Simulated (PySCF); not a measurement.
# CH4O (methanol) at 6 levels

Aim: a comparison of 6 runs (B2PLYP/STO-3G, M06-2X/STO-3G, PBE0/STO-3G, UPBE0/STO-3G, BCCD(T)/STO-3G, CCSDT/STO-3G) of CH4O (methanol). Input form: a Python script.

Program for the calculation: PySCF 2.14.0.

2 further runs of the same task are left out: 2 set aside as unsound or not needed.

## 1. Starting point

The species is CH4O (6 atoms), meant as a singlet with charge 0. SMILES: `CO`. The C1–H5 distance was set to 1.316 Å, away from the relaxed value.

Bond lengths: C1–O2 1.409 Å, C1–H3 1.090 Å, C1–H4 1.097 Å, O2–H6 0.959 Å. Angles: C1–O2–H6 108.5°, O2–C1–H3 107.0°, O2–C1–H4 112.4°, H3–C1–H4 108.1°. A long bond or contact: C1–H5 1.316 Å.

## 2. The energy at B2PLYP/STO-3G (run 1)

The input, geometry.xyz:

```xyz
6

C     -0.051547    -0.359731    -0.122190
O     -0.128147     0.164169     1.183610
H     -0.827847    -1.120731    -0.207390
H      0.915653    -0.835931    -0.325690
H     -0.272700     0.554400    -1.043400
H      0.548953     0.836169     1.282610
```

The input, calc.py:

```python
from pyscf import gto, dft, mp

mol = gto.M(
    atom='geometry.xyz',
    max_memory=1860,
    basis='sto-3g',
    verbose=3,
    spin=0,
)

calc0 = dft.RKS(mol)
calc0.xc = '0.53*HF + 0.47*B88, 0.73*LYP'
calc0.grids.level = 5
calc0.conv_tol = 1e-10
calc0.kernel()
if not calc0.converged:
    calc0 = calc0.newton().run(calc0.mo_coeff, calc0.mo_occ)

pt = mp.MP2(calc0, frozen=2).run()
energy = calc0.e_tot + 0.27 * pt.e_corr
print('PT2 part  %.8f' % (0.27 * pt.e_corr))
print('E(%s) = %.9f' % ('B2PLYP', energy))
```

Started as:

```bash
$ OMP_NUM_THREADS=1 python calc.py
```

The program printed:

```text
converged SCF energy = -113.938802366198
E(RMP2) = -114.059489593735  E_corr = -0.120687227537485
E(SCS-RMP2) = -114.073172720932  E_corr = -0.134370354734803
PT2 part  -0.03258555
E(B2PLYP) = -113.971387918
```

Wall time 2.4 s (1 thread of Arm Neoverse V1, shared host); peak memory 0.18 GiB.

## 3. The energy at M06-2X/STO-3G (run 2)

The input, input.py:

```python
from pyscf import gto, dft

mol = gto.M(
    atom='''
C     -0.097410    -0.679793    -0.230906
O     -0.242163     0.310234     2.236699
H     -1.564404    -2.117875    -0.391910
H      1.730333    -1.579681    -0.615465
H     -0.515328     1.047664    -1.971740
H      1.037371     1.580130     2.423782
''',
    max_memory=1860,
    unit='bohr',
    verbose=3,
    basis='sto-3g',
)

mf = dft.RKS(mol, xc='m06-2x')
mf.conv_tol = 1e-10
mf.grids.level = 5
mf.kernel()
if not mf.converged:
    mf = mf.newton().run(mf.mo_coeff, mf.mo_occ)

e_tot = mf.e_tot
print('E(%s) = %.9f' % ('M06-2X', e_tot))
```

Started as:

```bash
$ OMP_NUM_THREADS=1 python input.py
```

The program printed:

```text
converged SCF energy = -114.1434031087
E(M06-2X) = -114.143403109
```

It took 3 s on 1 thread of Arm Neoverse V1, shared host; peak memory 0.18 GiB.

Runs 3 to 4 aren't shown in full; the table further down has their settings and results.

## 4. A single-point energy at BCCD(T)/STO-3G (run 5)

The input, input.py:

```python
from pyscf import gto, cc
from pyscf.cc.bccd import bccd_kernel_

molecule = gto.Mole()
molecule.atom = [
    ('C', (-0.051547, -0.359731, -0.122190)),
    ('O', (-0.128147, 0.164169, 1.183610)),
    ('H', (-0.827847, -1.120731, -0.207390)),
    ('H', (0.915653, -0.835931, -0.325690)),
    ('H', (-0.272700, 0.554400, -1.043400)),
    ('H', (0.548953, 0.836169, 1.282610)),
]
molecule.basis = 'sto-3g'
molecule.max_memory = 1860
molecule.verbose = 4
molecule.build()

calc0 = molecule.RHF()
calc0.conv_tol = 1e-10
calc0.kernel()
if not calc0.converged:
    calc0 = calc0.newton().run(calc0.mo_coeff, calc0.mo_occ)

mycc = cc.CCSD(calc0, frozen=2).run()
mycc = bccd_kernel_(mycc, diis=True)
e_t = mycc.ccsd_t()
e_tot = mycc.e_tot + e_t
print('Final energy', e_tot)
```

Started as:

```bash
$ OMP_NUM_THREADS=1 python input.py
```

The program printed:

```text
PySCF version 2.14.0

[... 58 lines left out ...]
converged SCF energy = -113.517974965178
[... 12 lines left out ...]
Init t2, MP2 energy = -113.612129227236  E_corr(MP2) -0.094154262057992
[... 11 lines left out ...]
CCSD converged
[... 23 lines left out ...]
CCSD converged
[... 21 lines left out ...]
CCSD converged
[... 3 lines left out ...]
******** <class 'pyscf.cc.ccsd.CCSD'> ********
CC2 = 0
CCSD nocc = 7, nmo = 12
frozen orbitals 2
max_cycle = 50
direct = 0
conv_tol = 1e-07
conv_tol_normt = 1e-05
diis_space = 6
diis_start_cycle = 0
diis_start_energy_diff = 1e+09
Init E_corr(CCSD) = -0.128908877600376
cycle = 1  E_corr(CCSD) = -0.128920805999556  dE = -1.19283992e-05  norm(t1,t2) = 0.000220934
cycle = 2  E_corr(CCSD) = -0.128916334371527  dE = 4.47162803e-06  norm(t1,t2) = 2.62134e-05
cycle = 3  E_corr(CCSD) = -0.128916181410501  dE = 1.52961025e-07  norm(t1,t2) = 9.3507e-06
cycle = 4  E_corr(CCSD) = -0.128915771787751  dE = 4.09622751e-07  norm(t1,t2) = 2.95311e-06
cycle = 5  E_corr(CCSD) = -0.128915725858732  dE = 4.59290181e-08  norm(t1,t2) = 1.08304e-06
CCSD converged
E(CCSD) = -113.6459898664832  E_corr = -0.1289157258587325
BCC iter:    2  E:    -113.645989866483  dE:    1.623e-06  |t1|:    5.586e-06
CCSD(T) correction = -0.00116767927307509
Final energy -113.64715754575631
```

It took 1.1 s on 1 thread of Arm Neoverse V1, shared host; peak memory 0.12 GiB.

## 5. A single-point energy at CCSDT/STO-3G (run 6)

The input, job.py:

```python
from pyscf import gto, scf, cc

molecule = gto.M(
    atom='''
C     -0.097410    -0.679793    -0.230906
O     -0.242163     0.310234     2.236699
H     -1.564404    -2.117875    -0.391910
H      1.730333    -1.579681    -0.615465
H     -0.515328     1.047664    -1.971740
H      1.037371     1.580130     2.423782
''',
    max_memory=1860,
    unit='bohr',
    verbose=4,
    basis='sto-3g',
)

hf = scf.RHF(molecule)
hf.conv_tol = 1e-10
hf.kernel()
if not hf.converged:
    hf = hf.newton().run(hf.mo_coeff, hf.mo_occ)

mycc = cc.CCSDT(hf, frozen=2)
mycc.kernel()
e_final = mycc.e_tot
print('E(%s) = %.9f' % ('CCSDT', e_final))
```

Started as:

```bash
$ OMP_NUM_THREADS=1 python job.py
```

The program printed:

```text
PySCF version 2.14.0

[... 58 lines left out ...]
converged SCF energy = -113.517975059328
[... 16 lines left out ...]
WARN: A large `blksize` is being used, which may cause large memory consumption
[... 12 lines left out ...]
Init t2, MP2 energy = -113.612129323620  E_corr(MP2) -0.094154264292
[... 13 lines left out ...]
RCCSDT converged
[... 3 lines left out ...]
E(CCSDT) = -113.647459196
```

Wall time 1.1 s (1 thread of Arm Neoverse V1, shared host); peak memory 0.11 GiB.

## 6. All runs side by side

```
run           level  frozen core orbitals  follow instability  energy (Eh)  dipole moment (D) of the reference  HOMO energy (eV)  LUMO energy (eV)  wall time
  1   B2PLYP/STO-3G                     2                   –  -113.971388                                1.33             -6.27             10.16      2.4 s
  2   M06-2X/STO-3G                     –                   –  -114.143403                                1.33             -6.13              9.56        3 s
  3     PBE0/STO-3G                     –                   –  -114.037077                                1.29             -4.25              8.23      2.3 s
  4    UPBE0/STO-3G                     –                 yes  -114.037077                                1.29             -4.25              8.23      9.9 s
  5  BCCD(T)/STO-3G                     2                   –  -113.647158                                   –                 –                 –      1.1 s
  6    CCSDT/STO-3G                     2                   –  -113.647459                                1.40             -9.45             13.79      1.1 s
```

## 7. Results

| quantity | value |
| --- | --- |
| run 6: total energy | -113.64746 Eh |
| run 6: dipole moment (Hartree–Fock density) | 1.40 D |
| run 6: HOMO energy (Hartree–Fock orbitals) | -9.45 eV |
| run 6: LUMO energy (Hartree–Fock orbitals) | 13.79 eV |
| run 6: HOMO–LUMO gap (Hartree–Fock orbitals) | 23.25 eV |
| run 6: correlation energy (2 core orbitals frozen) | -129.5 mEh |
| run 6: T1 diagnostic | 0.006 |

Over runs 1, 2, 3, 4 the dipole moment (its size) runs from 1.29 D (PBE0/STO-3G) to 1.33 D (B2PLYP/STO-3G). A double hybrid's value is that of its SCF part. Over runs 1, 2, 3, 4 the HOMO–LUMO gap runs from 12.48 eV (UPBE0/STO-3G) to 16.43 eV (B2PLYP/STO-3G). Totals of different functionals can't be ranked against each other. In runs 1, 2, 3, 4, 5, 6 the basis is minimal, so the values are rough. All runs together took 20 s, the longest 9.9 s.
